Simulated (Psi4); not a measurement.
# UBP86/aug-cc-pVQZ (density fitting, sweep point 3) run of C3H5 (cyclopropyl)

What is the energy change on altering one bond length of C3H5 (cyclopropyl) at UBP86/aug-cc-pVQZ (density fitting, sweep point 3)? 

The results are computed with Psi4 1.11.

## (1) The molecule

The species is C3H5 (8 atoms), meant as a doublet with charge 0. SMILES: `[CH]1CC1`. The shape is that of a PBE0-D4/def2-TZVP optimisation.

Bond lengths: C1–C2 1.459 Å, C1–C3 1.459 Å, C2–C3 1.523 Å, C1–H4 1.079 Å, C2–H5 1.087 Å, C2–H6 1.087 Å, C3–H7 1.087 Å, C3–H8 1.087 Å. Some angles: C1–C2–C3 58.5°, C2–C1–C3 62.9°, C1–C3–C2 58.5°, C1–C2–H5 119.2°, C1–C2–H6 118.9°, C3–C2–H5 119.0°, C3–C2–H6 116.7°, C2–C1–H4 132.7°, C3–C1–H4 132.7°, C1–C3–H7 118.9°.

## (2) A single-point energy at UBP86/aug-cc-pVQZ (density fitting, sweep point 3)

File calc.in:

```
memory 1600 MB

molecule system {
  0 2
  C     -1.74308338    -0.44843201    -0.39476379
  C      0.07067576     1.43411316     0.48074633
  C      0.83828251    -1.30617870     0.05423514
  H     -2.96781488    -0.53800503    -2.02314079
  H      0.73434757     2.86973809    -0.82958977
  H     -0.02588925     2.07397442     2.42943191
  H      1.23436910    -2.42603040     1.72909940
  H      2.03315634    -1.76727187    -1.55127618
  units au
  symmetry c1
}

set {
  reference            uks
  puream               true
  scf_type             df
  dft_radial_points    99
  dft_spherical_points 590
  maxiter              150
}

energy('bp86/aug-cc-pVQZ')
print_variables()
```

Started as:

```console
$ psi4 -n 1 calc.in calc.out
```

calc.out:

```text
[...]
  Running in c1 symmetry.
[...]
  Nuclear repulsion =   69.463267952563214
[...]
  Multiplicity = 2
[...]
  Nalpha       = 12
  Nbeta        = 11
[...]
    Number of basis functions: 470
[...]
   @DF-UKS iter   1:  -116.69302151485660    1.21042e-01   2.23301e-03 ADIIS/DIIS
[...]
   @DF-UKS iter   8:  -117.26180468382151   -3.52819e-07   8.18316e-07 DIIS
[...]
   @S^2 Observed:                7.530902303E-01
[...]
    Orbital Energies [Eh]
    ---------------------
    Alpha Occupied:
       1A     -9.918711     2A     -9.906046     3A     -9.905925
       4A     -0.796320     5A     -0.550743     6A     -0.528192
       7A     -0.448902     8A     -0.425468     9A     -0.331604
      10A     -0.283659    11A     -0.278879    12A     -0.183880
    Alpha Virtual:
      13A     -0.010298    14A      0.001558    15A      0.004220
      16A      0.008521    17A      0.034596    18A      0.045368
      19A      0.046637    20A      0.050557    21A      0.055000
      22A      0.063579    23A      0.068468    24A      0.069984
      25A      0.076345    26A      0.077805    27A      0.101053
[...]
  @DF-UKS Final Energy:  -117.26180468382151
   => Energetics <=
    Nuclear Repulsion Energy =             69.4632679525632142
    One-Electron Energy =                -293.5805580154649306
    Two-Electron Energy =                 124.9838863214578737
    DFT Exchange-Correlation Energy =     -18.1284009423776773
    Empirical Dispersion Energy =           0.0000000000000000
    VV10 Nonlocal Energy =                  0.0000000000000000
    Total Energy =                       -117.2618046838215093
[...]
 Multipole Moments:
 ------------------------------------------------------------------------------------
     Multipole            Electronic (a.u.)      Nuclear  (a.u.)        Total (a.u.)
 ------------------------------------------------------------------------------------
 L = 1.  Multiply by 2.5417464519 to convert [e a0] to [Debye]
 Dipole X            :         -0.8544129            1.0437109            0.1892980
 Dipole Y            :         -0.2507160            0.3248867            0.0741707
 Dipole Z            :          0.0727732           -0.2085229           -0.1357497
 Magnitude           :                                                    0.2444647
[...]
```

It took 3.2 min on 1 thread of AMD EPYC 9R45 (Zen 5), shared host; peak memory 1.4 GiB.

## (3) The distorted shape, same level

File job.dat:

```
memory 1600 MB

molecule {
  0 2
  C     -1.69479710    -0.76838910    -1.36918784
  C      0.11896204     1.11415607    -0.49367772
  C      0.88656879    -1.62613579    -0.92018891
  H     -2.91952860    -0.85796212    -2.99756484
  H      0.78263385     2.54978100    -1.80401382
  H     -0.02588925     2.07397442     2.42943191
  H      1.28265539    -2.74598749     0.75467536
  H      2.08144262    -2.08722896    -2.52570022
  units au
  symmetry c1
}

set reference uks
set puream true
set scf_type df
set dft_radial_points 99
set dft_spherical_points 590
set maxiter 150

E, wfn = energy('bp86/aug-cc-pVQZ', return_wfn=True)
```

Started as:

```console
$ psi4 -n 1 job.dat job.out
```

job.out:

```text
[...]
  Running in c1 symmetry.
[...]
  Nuclear repulsion =   67.874200291974176
[...]
  Multiplicity = 2
[...]
  Nalpha       = 12
  Nbeta        = 11
[...]
    Number of basis functions: 470
[...]
   @DF-UKS iter   1:  -116.49425438368155    2.12843e-01   2.36302e-03 ADIIS/DIIS
[...]
   @DF-UKS iter  10:  -117.19551401791036   -6.86646e-07   4.56966e-07 DIIS
[...]
   @S^2 Observed:                7.579186698E-01
[...]
    Orbital Energies [Eh]
    ---------------------
    Alpha Occupied:
       1A     -9.943676     2A     -9.929177     3A     -9.913250
       4A     -0.800404     5A     -0.546834     6A     -0.520540
       7A     -0.455473     8A     -0.405711     9A     -0.307020
      10A     -0.283860    11A     -0.282591    12A     -0.192167
    Alpha Virtual:
      13A     -0.052869    14A     -0.009212    15A      0.002103
      16A      0.006884    17A      0.023682    18A      0.034130
      19A      0.044360    20A      0.046504    21A      0.049370
      22A      0.054920    23A      0.064715    24A      0.068665
      25A      0.072169    26A      0.074879    27A      0.090242
[...]
  @DF-UKS Final Energy:  -117.19551401791036
   => Energetics <=
    Nuclear Repulsion Energy =             67.8742002919741765
    One-Electron Energy =                -290.3222452010805910
    Two-Electron Energy =                 123.2478736243058535
    DFT Exchange-Correlation Energy =     -17.9953427331097942
    Empirical Dispersion Energy =           0.0000000000000000
    VV10 Nonlocal Energy =                  0.0000000000000000
    Total Energy =                       -117.1955140179103552
[...]
 Multipole Moments:
 ------------------------------------------------------------------------------------
     Multipole            Electronic (a.u.)      Nuclear  (a.u.)        Total (a.u.)
 ------------------------------------------------------------------------------------
 L = 1.  Multiply by 2.5417464519 to convert [e a0] to [Debye]
 Dipole X            :         -0.8761751            1.0226979            0.1465229
 Dipole Y            :         -0.5461377            0.4641236           -0.0820140
 Dipole Z            :         -0.5851347            0.2155209           -0.3696138
 Magnitude           :                                                    0.4059675
[...]
```

Run time: 3.4 min. Hardware: 1 thread of AMD EPYC 9R45 (Zen 5), shared host; peak memory 1.4 GiB.

## (4) Outcome

At UBP86/aug-cc-pVQZ (density fitting, sweep point 3):

```
                                                         quantity          value
                                        first shape: total energy  -117.26180 Eh
                                       first shape: dipole moment         0.62 D
                  first shape: HOMO energy (highest over α and β)       -5.00 eV
                   first shape: LUMO energy (lowest over α and β)       -2.87 eV
                                                first shape: ⟨S²⟩          0.753
                                    distorted shape: total energy  -117.19551 Eh
                                   distorted shape: dipole moment         1.03 D
              distorted shape: HOMO energy (highest over α and β)       -5.23 eV
               distorted shape: LUMO energy (lowest over α and β)       -3.37 eV
                                            distorted shape: ⟨S²⟩          0.758
energy change with the C2–H6 bond stretched from 1.087 to 1.630 Å       1.804 eV
```

In words: With the C2–H6 bond stretched from 1.087 to 1.630 Å the energy rises by 1.80 eV (174 kJ/mol). The first shape isn't relaxed at this level, so the change isn't measured from a minimum.
